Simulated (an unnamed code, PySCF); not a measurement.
Molecule: CH$_{5}$BO (charge 0, singlet). SMILES: BOC
Coordinates optimised at B3LYP-D3(BJ)/def2-TZVP (unnamed code):
```
O
B 1 1.3413
C 1 1.4248 2 122.78
H 3 1.0902 1 108.62 2 -120.82
H 3 1.0902 4 108.94 1 118.15
H 3 1.0921 4 109.73 5 120.14
H 2 1.1924 1 116.95 3 -180.00
H 2 1.1992 7 122.74 1 -180.00
```
Charge 0, spin multiplicity 1.


Property: enthalpy of formation at 298 K (from the atomisation energy, B3LYP-D3(BJ)/def2-TZVP harmonic zero-point and thermal terms from the unnamed code, and the atoms' enthalpies of formation in the G2/97 table, which holds older values for B and Si; no spin-orbit terms, and no core term in the frozen-core levels), in kJ/mol. Correlated levels leave the core frozen unless marked. Open shells are spin-unrestricted. Spin-orbit coupling is left out. Non-relativistic. The coupled-cluster limit lacks core correlation, which all-electron functionals hold. CBS(X,Y): correlation extrapolated as X^-3; Hartree-Fock from the larger set (for Q and 5 zeta extrapolated as (X+1)exp(-9√X)). [CCSD(T)-MP2]/basis is that difference in the basis named.

```csv
level,program,enthalpy of formation at 298 K (kJ/mol)
HF/cc-pVQZ,unnamed code,481.1
"HF/CBS(cc-pVQZ,cc-pV5Z)",unnamed code,480.3
PBE/def2-TZVPD,unnamed code,-278.7
BLYP-D3(BJ)/def2-TZVPD,unnamed code + dftd3,-246.0
r2SCAN/def2-TZVPD,unnamed code,-248.6
r2SCANh-D4/def2-TZVPD,unnamed code + dftd4,-234.0
r2SCANh/def2-TZVPD,unnamed code,-231.9
r2SCAN0/def2-TZVPD,unnamed code,-207.9
M06-2X/def2-TZVPD,PySCF,-255.6
HSE06/def2-TZVPD,unnamed code,-236.0
CAM-B3LYP-D4/def2-TZVPD,unnamed code + dftd4,-269.4
LC-wPBE-D3(BJ)/def2-TZVPD,unnamed code + dftd3,-242.3
MP2/STO-3G,unnamed code,-357.6
MP2/6-31G*,unnamed code,-40.0
MP2/cc-pVDZ,unnamed code,-65.6
"MP2/CBS(cc-pVTZ,cc-pVQZ)",unnamed code,-282.1
SCS-MP2/STO-3G,unnamed code,-372.2
CCSD/aug-cc-pVDZ,unnamed code,-21.3
"RI-MP2/CBS(aug-cc-pVTZ,aug-cc-pVQZ)+[CCSD(T)-MP2]/aug-cc-pVQZ",unnamed code,-239.1
"CCSD(T)/CBS(aug-cc-pVTZ,aug-cc-pVQZ)",unnamed code,-237.8
"CCSD(T)/CBS(cc-pVQZ,cc-pV5Z)",unnamed code,-234.9
```
